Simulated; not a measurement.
## Mo: one input, then a changed one

The cell was built from the bcc type and relaxed in the same program; it needn't be a known or the stable phase. The listed cell was then made from it by scaling, straining or moving an atom.

First run: DFT, PBE, all-electron LAPW, scalar-relativistic.

Command: `dft run input.yaml --threads 1 --pin off --max-ram 2048MiB --backend cpu --events-out ev --progress --plain --runs-dir out` The run took about 8.6 s on 1 thread of a shared machine.

```yaml
crystal:
  lattice:
    - [-1.5586628247, 1.5586628247, 1.5586628247]
    - [1.5586628247, -1.5586628247, 1.5586628247]
    - [1.5586628247, 1.5586628247, -1.5586628247]
  atoms:
    - { symbol: Mo, position: [0.0, 0.0, 0.0] }
kpoints:
  mp_grid: { grid: [16, 16, 16] }
scf:
  occupations: { method: fermi_dirac, width: 0.03 }
hamiltonian:
  xc: pbe
  pseudopotentials: { kind: all_electron, lapw: { basis_error: 0.0005 } }
output:
  forces: true
  stress: true
  eigenvalues: true
```

Result: converged; pressure 11.58 GPa; no gap on the k mesh; 7 SCF iterations.

The input is then changed:

```diff
@@ -6,6 +6,7 @@
   atoms:
     - { symbol: Mo, position: [0.0, 0.0, 0.0] }
+  symmetry: { detect: false }
 kpoints:
-  mp_grid: { grid: [16, 16, 16] }
+  mp_grid: { grid: [5, 5, 5] }
 scf:
   occupations: { method: fermi_dirac, width: 0.03 }
```

Q: What does the second run give?

A: It converged; pressure 8.94 GPa; no gap on the k mesh; 6 SCF iterations.

The results part of its log:

```
SCF 1 converged in 6 iterations: F = -110177.863618 eV  dr2 = 5.54e-10
SCF converged after 6 iterations
Free energy (F): -110177.863618 eV
Harris-Foulkes:  -110177.863618 eV  (|F-HF|=5.97e-10)
Internal energy: -110177.855063 eV  (E = F + TS)
E sigma→0 (E₀):  -110177.859340 eV
Entropy (-TS):   -0.008555 eV (-8.555 meV/atom)
Fermi energy:    24.527788 eV
--- Per-component energies (eV) ---
  E_band       = -4050.923891
  E_kinetic    = 114180.320410
  E_xc         = -3371.966059
  E_electrostatic = -220986.209414  (all electrons and nuclei)
  E_smearing   = -0.008555  (= −TS)
  E_closure    = 0.000000  (closes the sum)
  E_atoms      = -110166.923224  (free atoms, spherical and without spin; not in F)
  Σ components = -110177.863618   (vs F -110177.863618, Δ=0.00e0)
  Basis errors (estimates in eV, not in F): energy 1.2e-4 per atom: plane waves 1.0e-4 (5.4e-5 summed), levels above the bands 5.0e-157, relativity 4.0e-8, radial functions 2.1e-5, core shells 2.2e-7; eigenvalues (radial functions only) 2.0e-6; not estimated: angular momenta, meshes, grids; target (lapw.basis_error) 5.0e-4; muffin-tin radii Mo 1.350 Å
--- Forces (eV/Å), atoms counted from 1 ---
  atom   1  Mo    -0.00000000    -0.00000000     0.00000000
  max |Σ_I F_I| component: 3.14e-13 eV/Å
--- Stress (GPa, compression-positive) ---
        8.940312      -0.000042      -0.000090
       -0.000042       8.940328      -0.000171
       -0.000090      -0.000171       8.940303
  P = ⅓ Tr σ = 8.9403 GPa (89.403 kbar)
--- Band table (eV; the first three rows and the last of 63) ---
  k-point 0: bands = ["-351.4000", "-351.4000", "-351.4000", "-193.2983", "-193.2983", "-193.2671", "-193.2671", "-193.2671", "-36.8971", "-10.0845", "-10.0845", "-10.0845", "16.9831", "22.9327", "22.9327", "22.9327", "26.0717", "26.0717", "39.0374"]
  k-point 1: bands = ["-351.4000", "-351.4000", "-351.4000", "-193.2983", "-193.2983", "-193.2671", "-193.2671", "-193.2670", "-36.7947", "-10.6474", "-10.2588", "-10.0894", "18.5049", "22.0759", "22.6716", "24.5970", "25.4365", "26.1539", "39.5793"]
  k-point 2: bands = ["-351.4000", "-351.4000", "-351.4000", "-193.2983", "-193.2983", "-193.2671", "-193.2670", "-193.2670", "-36.6252", "-11.4981", "-10.5304", "-10.0977", "18.9874", "20.9625", "24.8381", "26.1570", "26.6383", "28.3777", "36.8836"]
  k-point 62: bands = ["-351.4000", "-351.4000", "-351.4000", "-193.2983", "-193.2983", "-193.2671", "-193.2670", "-193.2670", "-36.6581", "-11.2123", "-10.5108", "-10.2099", "20.0305", "21.4396", "22.1749", "25.3091", "26.8149", "28.2764", "38.4944"]
```
